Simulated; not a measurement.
System: C$_{3}$H$_{2}$N, charge 0, doublet. C3H2N (SMILES [CH]=CC#N, doublet).
B3LYP-D3(BJ)/def2-TZVP minimum from the program:
```xyz
6

C     -0.1219    -1.6907     0.0222
C      0.5422    -0.5603     0.0115
C     -0.0782     0.7252    -0.0104
H      0.1085    -2.7434     0.0381
H      1.6343    -0.5565     0.0193
N     -0.5422     1.7793    -0.0281
```
Charge 0, spin multiplicity 2.

Atomisation energy term by term, kcal/mol (programs: the program). Radicals and triplets start from unrestricted determinants; spin-orbit coupling is neglected. Cores are frozen in correlated methods. Rows without X2C or -DK are non-relativistic. CBS(X,Y): correlation extrapolated as X^-3, Hartree-Fock from the larger set. A bracket is a step between two methods taken in the basis named. '+ core + X2C': CCSD(T) terms for core correlation (cc-pwCVTZ) and scalar relativity (cc-pVTZ-DK). For partners of very few electrons the exact lower level stands in for a higher one. The UHF reference of C3H2N ([CH]=CC#N, doublet) is spin-contaminated (<S^2> up to 0.38 over the pure value in the sets run).

| term | basis | kcal/mol |
|---|---|---|
| Hartree-Fock | cc-pVQZ | 445.03 |
| CCSD correlation | CBS(cc-pVTZ,cc-pVQZ) | 175.37 |
| (T) | CBS(cc-pVTZ,cc-pVQZ) | 16.83 |
| CCSDT(Q) - CCSD(T) | cc-pVDZ | 1.92 |
| core correlation | cc-pwCVTZ | 3.78 |
| scalar relativity | X2C, cc-pVTZ-DK | -0.54 |
| minus zero-point energy | B3LYP-D3(BJ)/def2-TZVP, harmonic | -22.98 |
| sum: D0 |  | 619.4 |
